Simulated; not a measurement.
Program: an electronic-structure code.

Input:

```yaml
crystal:
  periodic: [false, false, false]
  atoms:
    - { symbol: Al, position_ang: [0.015011, 0.317728, 0.271455] }
    - { symbol: Cl, position_ang: [0.462185, 0.45792, 2.359236] }
    - { symbol: H, position_ang: [1.253064, 0.330021, -0.70803] }
    - { symbol: H, position_ang: [-1.48862, 0.550782, -0.150276] }
    - { symbol: Si, position_ang: [0.074717, -2.916147, 1.05732] }
    - { symbol: H, position_ang: [-0.203081, -4.105451, 0.214848] }
    - { symbol: H, position_ang: [1.497026, -2.853744, 1.458246] }
    - { symbol: H, position_ang: [-0.846033, -2.835457, 2.210678] }
    - { symbol: H, position_ang: [-0.200869, -1.726651, 0.172525] }
basis:
  gaussian: { orbitals: "6-31G*" }
hamiltonian:
  xc: b3lyp
  dispersion: d4
neb:
  order_check: false
  images: 0
  f_tol: 0.05
  max_iterations: 8
  final_atoms:
    - { symbol: Al, position_ang: [0.09582586, -0.48081394, -0.25144818] }
    - { symbol: Cl, position_ang: [0.00856683, 0.51920139, 2.2829516] }
    - { symbol: H, position_ang: [1.40930171, 0.31486745, -0.65981609] }
    - { symbol: H, position_ang: [-1.33244427, 0.06543876, -0.69061899] }
    - { symbol: Si, position_ang: [0.21556446, -2.77272521, 0.64694034] }
    - { symbol: H, position_ang: [-0.45283597, -3.81647299, -0.18641189] }
    - { symbol: H, position_ang: [1.59461444, -3.26397437, 0.94233213] }
    - { symbol: H, position_ang: [-0.50228247, -2.79380864, 1.97209541] }
    - { symbol: H, position_ang: [-0.47291058, -0.55271144, 2.82997766] }
  initial_path:
    images:
      - { positions_ang: [[0.015011, 0.317728, 0.271455], [0.462185, 0.45792, 2.359236], [1.253064, 0.330021, -0.70803], [-1.48862, 0.550782, -0.150276], [0.074717, -2.916147, 1.05732], [-0.203081, -4.105451, 0.214848], [1.497026, -2.853744, 1.458246], [-0.846033, -2.835457, 2.210678], [-0.200869, -1.726651, 0.172525]] }
      - { positions_ang: [[0.0038243, 0.21354912, 0.18479729], [0.29506573, 0.29966011, 2.4365924], [1.28152227, 0.23176108, -0.72450887], [-1.44676896, 0.36334621, -0.36000494], [0.09230762, -2.77190173, 0.97739153], [-0.34890759, -3.84847242, 0.11438494], [1.50560078, -2.87358987, 1.2460687], [-0.70343258, -2.75409223, 2.19626602], [-0.11581157, -1.64125926, 0.81501495]] }
      - { positions_ang: [[-0.00736241, 0.10937023, 0.09813958], [0.12794645, 0.14140022, 2.5139488], [1.30998054, 0.13350117, -0.74098775], [-1.40491792, 0.17591042, -0.56973389], [0.10989825, -2.62765646, 0.89746306], [-0.49473419, -3.59149384, 0.01392188], [1.51417557, -2.89343573, 1.03389139], [-0.56083216, -2.67272747, 2.18185403], [-0.03075413, -1.55586753, 1.4575049]] }
      - { positions_ang: [[-0.01854911, 0.00519135, 0.01148186], [-0.03917282, -0.01685967, 2.59130519], [1.33843881, 0.03524125, -0.75746662], [-1.36306689, -0.01152537, -0.77946283], [0.12748887, -2.48341119, 0.81753458], [-0.64056078, -3.33451527, -0.08654118], [1.52275035, -2.9132816, 0.82171409], [-0.41823173, -2.5913627, 2.16744205], [0.0543033, -1.47047579, 2.09999485]] }
      - { positions_ang: [[0.01957588, -0.15681042, -0.07616148], [-0.02325961, 0.16182735, 2.48852066], [1.36205978, 0.12844998, -0.72491645], [-1.35285935, 0.01412934, -0.74984821], [0.1568474, -2.5798492, 0.76066984], [-0.57798584, -3.49516784, -0.11983142], [1.54670505, -3.03017919, 0.8619201], [-0.44624865, -2.65884468, 2.1023265], [-0.12143466, -1.16455434, 2.34332245]] }
      - { positions_ang: [[0.05770087, -0.31881218, -0.16380483], [-0.00734639, 0.34051437, 2.38573613], [1.38568074, 0.22165871, -0.69236627], [-1.34265181, 0.03978405, -0.7202336], [0.18620593, -2.6762872, 0.70380509], [-0.51541091, -3.65582042, -0.15312165], [1.57065974, -3.14707678, 0.90212612], [-0.47426556, -2.72632666, 2.03721096], [-0.29717262, -0.85863289, 2.58665005]] }
      - { positions_ang: [[0.09582586, -0.48081394, -0.25144818], [0.00856683, 0.51920139, 2.2829516], [1.40930171, 0.31486745, -0.65981609], [-1.33244427, 0.06543876, -0.69061899], [0.21556446, -2.77272521, 0.64694034], [-0.45283597, -3.81647299, -0.18641189], [1.59461444, -3.26397437, 0.94233213], [-0.50228247, -2.79380864, 1.97209541], [-0.47291058, -0.55271144, 2.82997766]] }
```

Run as:

```bash
$ dft run input.yaml --threads 1 --pin off --max-ram 2048MiB --backend cpu --events-out ev --progress --plain --runs-dir out
```

Task: Does this input run?

Result: The input was rejected before any iteration.

```
Error: 2 input errors — fix all and re-run
  1. invalid value for `neb.images`: must be ≥ 1; got 0
  2. invalid value for `neb.initial_path`: its number of entries is 7 where neb.images is 0 — a listed band holds both endpoints and every movable image in path order, neb.images + 2 = 2 entries, and is never re-spaced: set neb.images to 5, or list 2 entries
```

The B3LYP-D4/6-31G* path search behind this (9 atoms in its input) lasted 0.03 s of wall time on one thread of Intel Xeon 6975P-C (Granite Rapids). The host was shared, and the program was a development build.
